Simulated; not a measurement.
**Rock-salt MgSe**

Calculation: LDA (PAW).

Run with plane-wave cutoff 520 eV, 12×12×12 k mesh, perturbation theory, scalar-relativistic PAW data made under PBE.

Cell (relaxed at this level):

```cif
data_Mg4Se4
_chemical_formula_sum 'Mg4 Se4'
_space_group_name_H-M_alt 'Fm-3m'
_space_group_IT_number 225
_space_group_name_Hall '-F 4 2 3'
_cell_length_a 5.39128
_cell_length_b 5.39128
_cell_length_c 5.39128
_cell_angle_alpha 90.000
_cell_angle_beta 90.000
_cell_angle_gamma 90.000
loop_
_atom_site_label
_atom_site_type_symbol
_atom_site_symmetry_multiplicity
_atom_site_Wyckoff_symbol
_atom_site_fract_x
_atom_site_fract_y
_atom_site_fract_z
_atom_site_occupancy
Mg1 Mg 4 a 0.00000 0.00000 0.00000 1
Se1 Se 4 b 0.50000 0.50000 0.50000 1
```
(The calculation used a cell of 2 atoms; values per cell refer to that cell.)

| Quantity | Value |
|---|---|
| zone-centre TO phonon frequency | 196 cm⁻¹ |
| LO(Γ) frequency | 312 cm⁻¹ |

Cost on a shared machine: around 6 core-minutes (rough).
